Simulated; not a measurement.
For tetragonal perovskite KNbO₃ (high-temperature phase), LDA (PAW) gives:

* **equilibrium lattice constant a**: 3.943 Å
* **lattice parameter c**: 3.995 Å
* **band gap**: 1.58 eV

### Question
What does HSE06 (PAW) give for the same quantities?

### Answer

- lattice constant a: 3.954 Å (goes up by 0.3 %)
- lattice parameter c: 4.150 Å (increases by 3.9 %)
- band gap: 2.96 eV (rises by 1.38 eV)

Changes are worked out from the printed values.

Unless a cell is named, each level is at its own relaxed cell (LDA 12.42, HSE06 12.98 Å³/atom).

Spin–orbit coupling is included only where a level's name says +SOC; with heavier elements it mostly lowers gaps and can invert bands. Density-functional gaps are differences of (generalised) Kohn–Sham levels.

Caveats: the relaxation could not lower the start's symmetry, so the cell can be a saddle point above a distorted one (HSE06). The program's density-functional and Hartree–Fock values are scalar-relativistic unless marked +SOC, with PAW data made under PBE.
